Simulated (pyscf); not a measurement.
PySCF, gas phase, ωB97X-D3(BJ)/def2-SVP geometries. Correlated levels are frozen-core, on RHF or UHF. ΔMP2 is the change of the MP2 total energy from the triple- to the quadruple-zeta basis.

SMILES: FC=C(F)F
```xyz
6

F      1.7320     1.1477     0.1193
C      0.6214     0.4937     0.4691
C     -0.1568    -0.0713    -0.4484
F     -1.2590    -0.7238    -0.1438
F      0.0682    -0.0521    -1.7415
H      0.3950     0.4524     1.5356
```
Charge 0, spin multiplicity 1.

Q: What are the homolytic bond dissociation enthalpies (298 K) of F–CH=C(F)–F at CCSD(T)/def2-TZVPP + ΔMP2(QZVPP), weakest first?

A: C–H to F–C•=C(F)–F + H•: 5.13 eV; C–F to F• + •HC=C(F)–F: 5.18 eV; C–F to F–C•=CH–F + F•: 5.54 eV. Ring and multiple bonds, and those that leave no two simple radicals, are not listed. The radicals are drawn with the spin at the cut bond; how far it spreads was not checked. F–C•=CH–F lies 0.35 eV over its isomer •HC=C(F)–F, and others may lie lower still (electronic energy, ωB97M-D3(BJ)). Other isomers of •HC=C(F)–F, F–C•=C(F)–F were not searched in full and may lie lower. The CCSD(T) − MP2 part came from the unnamed code, without density fitting, on the same reference. A UHF reference is spin-contaminated (<S²> up to 0.98), which harms MP2 most. Left out: the spin-orbit lowering of F.
